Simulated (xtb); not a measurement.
xtb input:

```bash
xtb mol.xyz --gfn 1 --sp --chrg -1 --uhf 0
```
mol.xyz:
```
3

O      0.05728725     0.81312084    -0.03996413
O      0.04221979    -0.70897730    -0.01520246
H     -0.79605634    -0.83314830     0.44133267
```

**Question.** What final total energy does it print?

**Answer.** -9.99502 Eh (GFN1-xTB).
